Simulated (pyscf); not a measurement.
PySCF, gas phase, ωB97X-D3(BJ)/def2-SVP geometries.

Estimate by transition-state theory the rate constant of `[NH]=[Nb]([Cl])([Cl])[Cl]` + `[OH2]` → `[NH]=[Nb]([OH])([Cl])[Cl]` + `[ClH]` (singlet surface; Cl–Nb, H–O broken, Nb–O, Cl–H formed) at 1200 K, with ωB97M-D3(BJ)/def2-TZVP energies (ideal gas, 1 atm, RRHO with modes under 100 cm⁻¹ raised to 100, one conformer, R ln 2 for chiral ones without a mode under 150 cm⁻¹; no tunnelling).

The electronic barrier is 7.7 kcal/mol and the thermal terms add +39.0, so ΔG‡ = 46.8 kcal/mol. With k_BT/h = 2.50e+13 s⁻¹ and RT = 2.385 kcal/mol, and a volume of 1.64e-19 cm³ per molecule at 1 atm, k = 1.2e-14 cm³ molecule⁻¹ s⁻¹. Wigner's tunnelling factor for 814i cm⁻¹ would be 1.04. A shift of 1 kcal/mol in the barrier changes k by a factor 1.5. On the reactant side the descent ends in an adduct with a Nb–O contact (not fully relaxed), 1.5 kcal/mol under the separated species and 8.7 kcal/mol under the saddle at ωB97X-D3(BJ)/def2-TZVP. On the product side the descent ends in a complex, 5.9 kcal/mol under the separated species and 7.2 kcal/mol under the saddle at ωB97X-D3(BJ)/def2-TZVP. What is counted as formed (Nb–O) is already present as a longer contact in the reactant adduct; forming that adduct is a step of its own. HN=Nb(OH)(Cl)–Cl lies 14.5 kcal/mol over its isomer H₂N–Nb(=O)(Cl)–Cl (electronic energy, ωB97M-D3(BJ)/def2-TZVP). One saddle was located; it need not be the lowest between these sides. Elements past Kr carry the def2 core potentials, without spin-orbit coupling.
